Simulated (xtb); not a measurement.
xtb input (GFN2-xTB):

```bash
xtb mol.xyz --gfn 2 --sp --chrg -1 --uhf 0
```
mol.xyz:
```
5

C     -0.11694774     1.03088931    -0.00007554
C      1.22198947     1.09440150     0.02281699
Cl    -0.60067191    -0.88892025    -0.01186726
H      1.92742678     0.26300953     0.03327278
H      1.65374524     2.09688986     0.03202189
```

End of the output:

```
         :::::::::::::::::::::::::::::::::::::::::::::::::::::
         ::                     SUMMARY                     ::
         :::::::::::::::::::::::::::::::::::::::::::::::::::::
         :: total energy              -9.952973104013 Eh    ::
         :: gradient norm              0.024081631046 Eh/a0 ::
         :: HOMO-LUMO gap              4.510436986073 eV    ::
         ::.................................................::
         :: SCC energy               -10.033181169352 Eh    ::
         :: -> isotropic ES            0.123693892397 Eh    ::
         :: -> anisotropic ES         -0.000882553868 Eh    ::
         :: -> anisotropic XC          0.003202738260 Eh    ::
         :: -> dispersion             -0.002616745223 Eh    ::
         :: repulsion energy           0.080208065339 Eh    ::
         :: add. restraining           0.000000000000 Eh    ::
         :: total charge              -1.000000000000 e     ::
         :::::::::::::::::::::::::::::::::::::::::::::::::::::

           -------------------------------------------------
          |                Property Printout                |
           -------------------------------------------------

    * Orbital Energies and Occupations

         #    Occupation            Energy/Eh            Energy/eV
      -------------------------------------------------------------
         1        2.0000           -0.8275129             -22.5178
         2        2.0000           -0.3788490             -10.3090
         3        2.0000           -0.3155314              -8.5860
         4        2.0000           -0.2761668              -7.5149
         5        2.0000           -0.2247887              -6.1168
         6        2.0000           -0.2064396              -5.6175
         7        2.0000           -0.1963501              -5.3430
         8        2.0000           -0.1609244              -4.3790
         9        2.0000           -0.1352235              -3.6796 (HOMO)
        10                          0.0305320               0.8308 (LUMO)
        11                          0.0397898               1.0827
Note: The following floating-point exceptions are signalling: IEEE_UNDERFLOW_FLAG IEEE_DENORMAL
normal termination of xtb
        12                          0.2728691               7.4251
        13                          0.2729973               7.4286
        14                          0.2745470               7.4708
        15                          0.2782361               7.5712
        16                          0.3131214               8.5205
        17                          0.3560041               9.6874
        18                          0.4906771              13.3520
        19                          0.7578641              20.6225
      -------------------------------------------------------------
                  HL-Gap            0.1657555 Eh            4.5104 eV
             Fermi-level           -0.0523458 Eh           -1.4244 eV

     #   Z          covCN         q      C6AA      α(0)
     1   6 C        1.821    -0.231    38.035     9.965
     2   6 C        2.869    -0.087    30.174     9.004
     3  17 Cl       0.879    -0.540   117.174    16.560
     4   1 H        0.924    -0.069     4.587     3.349
     5   1 H        0.924    -0.074     4.720     3.397

 Mol. C6AA /au·bohr⁶  :        717.799457
 Mol. C8AA /au·bohr⁸  :      21782.706991
 Mol. α(0) /au        :         42.275711

Wiberg/Mayer (AO) data.
largest (>0.10) Wiberg bond orders for each atom

 ---------------------------------------------------------------------------
     #   Z sym  total        # sym  WBO       # sym  WBO       # sym  WBO
 ---------------------------------------------------------------------------
     1   6 C    2.746 --     2 C    2.006     3 Cl   0.699
     2   6 C    3.940 --     1 C    2.006     4 H    0.959     5 H    0.958
     3  17 Cl   0.748 --     1 C    0.699
     4   1 H    0.995 --     2 C    0.959
     5   1 H    0.995 --     2 C    0.958
 ---------------------------------------------------------------------------

Topologies differ in total number of bonds
Writing topology from bond orders to xtbtopo.mol

molecular dipole:
                 x           y           z       tot (Debye)
 q only:       -0.018      -0.048      -0.000
   full:        0.646      -0.117       0.011       1.668
molecular quadrupole (traceless):
                xx          xy          yy          xz          yz          zz
 q only:       -0.831      -3.572      -2.541      -0.078      -0.072       3.372
  q+dip:        1.261      -2.470      -4.304      -0.035      -0.056       3.042
   full:        0.062      -2.054      -3.659      -0.064      -0.048       3.598

           -------------------------------------------------
          | TOTAL ENERGY               -9.952973104013 Eh   |
          | GRADIENT NORM               0.024081631046 Eh/α |
          | HOMO-LUMO GAP               4.510436986073 eV   |
           -------------------------------------------------

------------------------------------------------------------------------
------------------------------------------------------------------------
 total:
 SCF:
```
